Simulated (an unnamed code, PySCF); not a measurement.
Wanted: the gas-phase enthalpy of formation of FC(F)=CCl at 298 K. Reaction (SMILES): FC(F)=CCl + 3 C (CH4) -> C=C (C2H4) [ethene] + CCl (CH3Cl) + 2 CF (CH3F) [fluoromethane]; bond separation energy.

Geometries: B3LYP-D3(BJ)/def2-TZVP minima from the unnamed code. Cores are frozen in the correlated levels unless marked. UHF or UKS for open shells. No spin-orbit coupling. Non-relativistic. CBS(X,Y): correlation extrapolated as X^-3; Hartree-Fock from the larger set. Thermal terms are rigid-rotor harmonic-oscillator values from B3LYP-D3(BJ) frequencies (unnamed code or PySCF) at 298.15 K and 1 atm. 1 Eh = 627.5095 kcal/mol. PBE is always shown; the other two functionals were drawn at random. The atomisation route leaves out scalar relativity and anharmonic zero-point terms, the atoms' spin-orbit terms, and in the frozen-core level the core correlation. Atomic data: G2/97 table in ASE.

Tabulated enthalpies of formation of the partners: C (CH4) -17.8 kcal/mol, ATcT 1.112; C=C (C2H4) 12.6 kcal/mol, ATcT 1.112; CCl (CH3Cl) -19.7 kcal/mol, ATcT 1.112; CF (CH3F) -56.5 kcal/mol, ATcT 1.112. G2/97 and CRC values are older and not checked against later work.

| level | computed ΔH of the reaction (kcal/mol) | ΔHf by atomisation and measured atoms (kcal/mol) |
|---|---|---|
| PBE/def2-TZVPD (unnamed code) | 21.7 | -115.8 |
| r2SCAN-D4/def2-TZVPD (unnamed code + dftd4) | 23.1 | -92.0 |
| PBE0-D4/def2-TZVPD (unnamed code + dftd4) | 20.7 | -94.2 |
| CCSD(T)/CBS(cc-pV(T+d)Z,cc-pV(Q+d)Z) (unnamed code) | 17.3 | -84.0 |

Derive ΔHf from the reaction at each level, and compare how far the levels part by the two routes.


The partners sum to -66.7 kcal/mol (products minus other reactants), so ΔHf = (-66.7 - ΔH):
- PBE/def2-TZVPD: -88.4; differences from the tabulated value -13.0 by the reaction, -40.4 by atomisation
- r2SCAN-D4/def2-TZVPD: -89.8; differences -14.4 by the reaction, -16.6 by atomisation
- PBE0-D4/def2-TZVPD: -87.4; differences -12.0 by the reaction, -18.8 by atomisation
- CCSD(T)/CBS(cc-pV(T+d)Z,cc-pV(Q+d)Z): -84.0; differences -8.6 by the reaction, -8.6 by atomisation
All levels span 5.8 kcal/mol by the reaction and 31.8 by atomisation; without PBE they span 5.8 and 10.2. The differences are from the -75.4 kcal/mol of the CRC Handbook. That value is doubtful: CCSD(T) gives -84.0 by both routes, and every other level also lies well below the tabulated value. The differences therefore shouldn't be read as the methods' errors.
